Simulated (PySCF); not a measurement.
Geometries of 3 isomers of C3H5N3, from PySCF, PBE0-D3(BJ)/def2-SVP geometry optimisation, gas phase. One conformer each, no zero-point energy, no frequencies.

Question: Which is lowest in electronic energy at this level?
A.
```xyz
11
angstrom
N     -1.925   -0.291    0.098
C     -0.569    0.010    0.017
C      0.034    1.293    0.079
N      1.359    1.215    0.036
N      1.622   -0.074   -0.049
C      0.508   -0.859   -0.067
H     -2.179   -1.169   -0.338
H     -2.521    0.453   -0.245
H     -0.458    2.262    0.157
H      2.583   -0.385   -0.096
H      0.561   -1.943   -0.128
```
B.
```xyz
11
angstrom
C     -1.308    0.131   -0.709
C     -0.007    0.040    0.001
C      0.763    0.959    0.685
N      1.876    0.340    1.154
N      1.850   -0.900    0.808
N      0.727   -1.094    0.116
H     -1.630    1.178   -0.768
H     -1.239   -0.259   -1.737
H     -2.097   -0.434   -0.187
H      0.574    2.016    0.859
H      0.523   -2.015   -0.251
```
C.
```xyz
11
angstrom
C     -1.616   -0.111    0.073
N     -0.181   -0.049    0.000
C      0.619    1.021   -0.181
N      1.882    0.652   -0.157
C      1.795   -0.683    0.049
N      0.563   -1.149    0.149
H     -1.937   -0.397    1.085
H     -1.994   -0.853   -0.643
H     -2.029    0.875   -0.174
H      0.235    2.031   -0.327
H      2.663   -1.337    0.126
```

Answer: C. That is `Cn1cncn1`, 5.7 kcal/mol below the next.

| SMILES | atoms numbered as above | E (Eh) | relative (kcal/mol) | relative (kJ/mol) | dipole (D) |
| --- | --- | --- | --- | --- | --- |
| Cn1cncn1 | [CH3:1][n:2]1[cH:3][n:4][cH:5][n:6]1 | -281.04771 | 0.0 | 0.0 | 3.36 |
| Nc1cn[nH]c1 | [NH2:1][c:2]1[cH:3][n:4][nH:5][cH:6]1 | -281.03861 | 5.7 | 23.9 | 2.75 |
| Cc1cnn[nH]1 | [CH3:1][c:2]1[cH:3][n:4][n:5][nH:6]1 | -281.02799 | 12.4 | 51.8 | 5.02 |

As drawn, the highest has an N–H bond, which the lowest lacks.

Cost: 3 timed runs behind this (PBE0-D3(BJ)/def2-SVP geometry optimisation; inputs of 11 atoms) took 22 to 41 s of wall time each, on one thread of Arm Neoverse V1 (where recorded). Some hosts were shared, so the times are rough.
